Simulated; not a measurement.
Molecule: N₂H₄, charge 0, multiplicity 1. SMILES: NN

Atoms: N1, N2, H3, H4, H5, H6. Bonds: N1-N2, N1-H3, N1-H4, N2-H5, N2-H6.

Optimised bond lengths (Å) and angles (degrees) at several levels: r2SCAN/def2-TZVP with the program; B3LYP-D3(BJ)/def2-TZVP with the program; PBE0/def2-TZVP with the program; wB97X-V/def2-TZVP with the program; MP2/def2-TZVP with the program.

```csv
coordinate,r2SCAN/def2-TZVP,B3LYP-D3(BJ)/def2-TZVP,PBE0/def2-TZVP,wB97X-V/def2-TZVP,MP2/def2-TZVP
N1-N2,1.433,1.430,1.415,(withheld),1.431
N1-H3,1.017,1.015,1.014,1.015,1.015
N1-H4,1.013,1.012,1.011,1.012,1.012
N2-N1-H3,111.9,112.5,112.7,(withheld),111.8
N2-N1-H4,107.2,107.9,108.2,(withheld),107.2
H3-N1-H4,107.6,108.3,108.3,(withheld),107.8
```

### Question
Fill in the missing entries.

### Answer

- N1-N2, wB97X-V/def2-TZVP: 1.425
- N2-N1-H3, wB97X-V/def2-TZVP: 112.3
- N2-N1-H4, wB97X-V/def2-TZVP: 108.0
- H3-N1-H4, wB97X-V/def2-TZVP: 108.4
